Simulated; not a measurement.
# What a trial cell of AlCd₃ relaxes into

Level of theory: DFT PBE, scalar-relativistic, plane waves, PAW. Cutoff 420 eV, Γ-centred k mesh, Gaussian smearing, no spin polarisation in the final step.

AlCd₃ was placed on the sites of a reported K3N cell (P6_3/mcm, No. 193), with Al in place of N, Cd in place of K, at a guessed volume.

```
CELL_PARAMETERS angstrom
6.18768 0.00000 0.00000
-3.09384 5.35869 0.00000
0.00000 0.00000 6.02422
ATOMIC_POSITIONS crystal
Al 0.00000 0.00000 0.00000
Al 0.00000 0.00000 0.50000
Cd 0.26000 0.00000 0.25000
Cd 0.26000 0.26000 0.75000
Cd 0.00000 0.26000 0.25000
Cd 0.74000 0.00000 0.75000
Cd 0.74000 0.74000 0.25000
Cd 0.00000 0.74000 0.75000
```

Cell and atoms relax at zero pressure; the relaxation can't lower the symmetry of the start. After a coarse first stage the cell is made exact in the group found at 0.06 Å.

Energies over the elements count from the elements' standard structures at the same level, with no empirical corrections.

Question: What does it relax into?

Answer: It keeps P6_3/mcm (No. 193), but not the shape of the type it started on. Conventional cell: a = 5.815 Å, c = 6.304 Å. Al is coordinated by 6 Cd at 2.98 Å, 2 Al at 3.15 Å and 6 Cd at 3.65 Å; Cd is coordinated by 2 Al at 2.98 Å, 4 Cd at 2.98 Å and 2 Cd at 3.24 Å.

```cif
data_structure
_symmetry_space_group_name_H-M 'P6_3/mcm'
_symmetry_Int_Tables_number 193
_cell_length_a 5.8145
_cell_length_b 5.8145
_cell_length_c 6.3043
_cell_angle_alpha 90.000
_cell_angle_beta 90.000
_cell_angle_gamma 120.000
_cell_volume 184.59
loop_
_atom_site_label
_atom_site_type_symbol
_atom_site_symmetry_multiplicity
_atom_site_Wyckoff_symbol
_atom_site_fract_x
_atom_site_fract_y
_atom_site_fract_z
_atom_site_occupancy
Al1 Al 2 b 0.00000 0.00000 0.00000 1
Cd1 Cd 6 g 0.43451 0.00000 0.25000 1
```

Question: What are its volume, energy, density and gap?

Answer: The volume per atom is 23.07 Å³ and the density is 6.55 g/cm³. The energy over the elements is 0.16 eV/atom and the gap on the 6×6×6 mesh is 0 eV (a metal).

The final run used a 6×6×6 mesh on its 8-atom cell and 0.10 eV smearing. The k mesh leaves about 4 meV/atom of noise in metals. A structure relaxed within its symmetry needn't be a true minimum.

Cost: 3 runs of about 4.4 core-minutes in all, on Arm Neoverse V1 (shared hosts).